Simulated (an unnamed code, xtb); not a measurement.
PBE against CCSD(T) for methanol, multiplicity 1. Each level is taken at its own relaxed geometries (xtb for GFN-FF, GFN1-xTB, GFN2-xTB; the unnamed code for the rest; where no basis is named, def2-TZVP; correlated levels with the program's default frozen cores; DFT functionals carry a dispersion term only where D3 is named; B3LYP without a tag has the VWN-RPA local term).

The structure compared is the lowest at CCSD(T) among those that both levels reach and that pass the checks made (modes over 15 cm⁻¹, clear bonding, no singlet with degenerate open orbitals and, where defined, T1 under 0.022 for singlets or 0.03 for open shells and <S²> within 0.1 of the pure value). Its geometry at PBE:

```xyz
6

C     -0.3597     0.0021     0.0127
O      0.9365    -0.4293    -0.3963
H     -0.5210    -0.1146     1.0998
H     -1.0838    -0.6358    -0.5105
H     -0.5631     1.0524    -0.2644
H      1.5910     0.1252     0.0587
```
Charge 0, spin multiplicity 1.

```tsv
quantity	GFN-FF	GFN1-xTB	GFN2-xTB	BLYP/6-31G*	B3LYP/6-31G*	PBE	MP2	CCSD(T)
mean C–H bond (Å)	1.092	1.097	1.093	1.107	1.099	1.103	1.092	[?]
mean O–C bond (Å)	1.398	1.409	1.406	1.435	1.419	1.426	1.420	[?]
mean O–H bond (Å)	0.985	0.965	0.963	0.980	0.969	0.971	0.963	[?]
highest mode (cm⁻¹)	-	3650	3559	3589	3755	3710	3843	[?]
harmonic zero-point energy (kcal/mol)	-	31.46	31.15	31.25	32.29	31.15	32.60	[?]
```

Task: Estimate the withheld CCSD(T) values from the levels shown.

Result: 
- mean C–H bond (Å), CCSD(T): 1.095
- mean O–C bond (Å), CCSD(T): 1.422
- mean O–H bond (Å), CCSD(T): 0.963
- highest mode (cm⁻¹), CCSD(T): 3822
- harmonic zero-point energy (kcal/mol), CCSD(T): 32.28

PBE − CCSD(T): mean C–H bond (Å) +0.008; mean O–C bond (Å) +0.004; mean O–H bond (Å) +0.008; highest mode (cm⁻¹) -112; harmonic zero-point energy (kcal/mol) -1.13.

A dash: that level gave no like point that passes the checks, or, for GFN-FF, its modes and saddle points are not compared.

The ab initio and DFT runs are restricted. CCSD(T) started from a stationary point reached with frozen-core MP2/def2-TZVP. Only some starts were tried; other isomers or loose complexes may lie lower. Modes are matched by rank, not by symmetry. 

CCSD(T) is a level with limits of its own, so these are differences from it and not errors. Differences are taken before rounding.
GFN-FF builds its bonding topology from the geometry at which each relaxation starts.
Bonds are judged by distance (1.2 times the sum of covalent radii, 1.32 for bridging hydrogen, 1.5 where pieces are held stiffly; atoms across a flat four-ring of two O, N, S or halogen bridges, and doubly bridged s-block atoms, are not joined).
